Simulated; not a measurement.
Program: an electronic-structure code.

The input (input.yaml):

```yaml
crystal:
  periodic: [false, false, false]
  atoms:
    - { symbol: Si, position_ang: [0.007297, -0.011101, 0.060362] }
    - { symbol: "N", position_ang: [0.100973, -0.192715, 1.802182] }
    - { symbol: H, position_ang: [-0.781202, -0.308908, 2.310369] }
    - { symbol: H, position_ang: [0.690424, 0.47376, 2.310382] }
    - { symbol: H, position_ang: [1.411906, -0.037959, -0.478961] }
    - { symbol: H, position_ang: [-0.645295, 1.251502, -0.467793] }
    - { symbol: H, position_ang: [-0.782702, -1.174579, -0.475141] }
basis:
  gaussian: { orbitals: def2-SVP }
hamiltonian:
  xc: revpbe
  dispersion: d4
md:
  timestep: 10.0
  n_steps: 25
  ensemble: nve
  temperature: 300.0
  initial_velocities: maxwell_boltzmann
  seed: 155101
  masses: [{ species: H, mass: 2.014 }]
```

Run as:

```bash
$ dft run input.yaml --threads 1 --pin off --max-ram 2048MiB --backend cpu --events-out ev --progress --plain --runs-dir out
```

Q: What happens when this is run, and what is wrong with the input?

A: The time step is many times too long. The program accepted the input, but its numbers aren't properties of this system. The calculation hadn't finished when its time ran out.

```
md step     0: t =     0.00 fs  T =   300.0 K  F+E_penalty+E_count = -9443.83803712 eV  E_kin = 0.193890 eV  conserved = -9443.64414712 eV  (23 SCF iters)
[... lines left out ...]
Error: SIGTERM received: run cancelled behind 560 evaluations of the mean field
```

The revPBE-D4/def2-SVP dynamics run behind this (7 atoms in its input) was stopped at its time limit after 90 s of wall time on one thread of Arm Neoverse N1, with a peak memory of 0.094 GiB. The host was shared, and the program was a development build.
